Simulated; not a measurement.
Elastic constant C44 (GPa) of solids drawn from the class of elemental solids other than molecular ones, at two levels: LDA (PAW), and PBEsol (plane waves, PAW).

```
solid    LDA  PBEsol  shift (%)
------  ----  ------  ---------
bcc Na  7.24    6.54       -9.7
fcc Ag  61.9    55.8       -9.9
bcc K   3.27    2.93      -10.4
hcp Os   285     278       -2.5
hcp Y   25.9    26.4       +1.9
hcp Zr  17.0    22.2        +31
hcp Mg  20.2    19.3       -4.5
```

The shifts run from -10.4 % to +31 %, with a median of -4.5 %.

Over all 7 rows PBEsol is the larger in 2.

The program's runs of these crystals have no spin polarisation.

Spin–orbit coupling is left out, also for the solids with elements from indium on (hcp Os); its size isn't shown.

Each level is taken at its own relaxed cell. The program's density-functional and Hartree–Fock values are scalar-relativistic unless marked +SOC, with PAW data made under PBE.

The program is a code for electronic structure.
